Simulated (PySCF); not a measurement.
# SiH4O (silanol): CISD/STO-3G

Aim: the vertical singlet–triplet gap of SiH4O (silanol) at CISD/STO-3G, from 2 runs. 

The calculation is run with PySCF 2.14.0.

5 further runs of the same task are left out: 5 set aside as unsound or not needed.

## (1) Starting point

SiH4O has 6 atoms, charge 0, and is taken as a singlet. SMILES: `O[SiH3]`. The shape is that of a PBE0-D4/def2-TZVP optimisation.

Bond lengths: O1–Si2 1.648 Å, O1–H3 0.957 Å, Si2–H4 1.489 Å, Si2–H5 1.481 Å, Si2–H6 1.489 Å. Angles: O1–Si2–H4 111.7°, O1–Si2–H5 105.9°, O1–Si2–H6 111.7°, Si2–O1–H3 117.9°, H4–Si2–H5 109.9°, H4–Si2–H6 107.9°, H5–Si2–H6 109.9°.

## (2) The energy at CISD/STO-3G

input.xyz

```xyz
6
H4OSi
O      0.636700    -1.030300     0.419000
Si    -0.035700     0.346500    -0.187000
H      0.069100    -1.629200     0.904700
H     -1.128300     0.045700    -1.152800
H      1.060500     1.064900    -0.875600
H     -0.602300     1.202400     0.891700
```

run.py

```python
from pyscf import gto, scf, ci

system = gto.Mole()
system.atom = 'input.xyz'
system.verbose = 3
system.basis = 'sto-3g'
system.max_memory = 1860
system.charge = 0
system.build()

mf = scf.RHF(system)
mf.conv_tol = 1e-10
mf.kernel()
if not mf.converged:
    mf = mf.newton().run(mf.mo_coeff, mf.mo_occ)

cisd = ci.CISD(mf, frozen=6)
cisd.kernel()
etot = cisd.e_tot
print('Final energy', etot)
```

Started as:

```console
OMP_NUM_THREADS=1 python run.py
```

The log of the run:

```text
converged SCF energy = -361.762298528007
E(RCISD) = -361.8605749289978  E_corr = -0.09827640099097135
Final energy -361.8605749289978
```

It took 0.78 s on 1 thread of Intel Xeon Platinum 8259CL at 2.50GHz (Skylake/Cascade Lake), shared host; peak memory 0.1 GiB.

## (3) The triplet at the same level

job.py

```python
from pyscf import gto, scf, ci

molecule = gto.M(
    atom='''
O      0.636700    -1.030300     0.419000
Si    -0.035700     0.346500    -0.187000
H      0.069100    -1.629200     0.904700
H     -1.128300     0.045700    -1.152800
H      1.060500     1.064900    -0.875600
H     -0.602300     1.202400     0.891700
''',
    spin=2,
    charge=0,
    basis='sto-3g',
    verbose=3,
    max_memory=1860,
)

calc0 = scf.UHF(molecule)
calc0.conv_tol = 1e-10
calc0.kernel()
if not calc0.converged:
    calc0 = calc0.newton().run(calc0.mo_coeff, calc0.mo_occ)

cisd = ci.CISD(calc0, frozen=6)
cisd.kernel()
e_final = cisd.e_tot
print('E = %.10f Eh' % e_final)
```

Started as:

```console
OMP_NUM_THREADS=1 python job.py
```

The log of the run:

```text
WARN: HOMO 0.283449580309517 >= LUMO -0.34176750479243

WARN: HOMO 0.18761107390341 >= LUMO 0.113715721468492

WARN: HOMO 0.0963839399440723 >= LUMO 0.0797625368592729

converged SCF energy = -361.437648662076  <S^2> = 2.0027903  2S+1 = 3.0018596
E(UCISD) = -361.5218754806256  E_corr = -0.08422681854969047
E = -361.5218754806 Eh
```

It took 1.1 s on 1 thread of Intel Xeon Platinum 8259CL at 2.50GHz (Skylake/Cascade Lake), shared host; peak memory 0.1 GiB.

## (4) What came out

Level: CISD/STO-3G, 6 core orbitals frozen.

```
                                            quantity          value
                               singlet: total energy  -361.86057 Eh
       singlet: dipole moment (Hartree–Fock density)         1.28 D
        singlet: HOMO energy (Hartree–Fock orbitals)       -9.26 eV
        singlet: LUMO energy (Hartree–Fock orbitals)       13.34 eV
      singlet: HOMO–LUMO gap (Hartree–Fock orbitals)       22.60 eV
singlet: correlation energy (6 core orbitals frozen)      -98.3 mEh
                               triplet: total energy  -361.52188 Eh
       triplet: dipole moment (Hartree–Fock density)         1.99 D
triplet: correlation energy (6 core orbitals frozen)      -84.2 mEh
          triplet: ⟨S²⟩ of the reference determinant          2.003
    vertical energy of the triplet above the singlet       9.216 eV
```

At this shape the triplet lies 9.22 eV (889 kJ/mol) above the singlet. In a minimal basis such a difference can be off by several eV, whatever the method. Mulliken charges (singlet) of the mean-field density run from -0.50 on O1 to +0.83 on Si2. Mulliken charges (triplet) of the mean-field density run from -0.19 on H5 to +0.51 on Si2; they depend strongly on the basis.
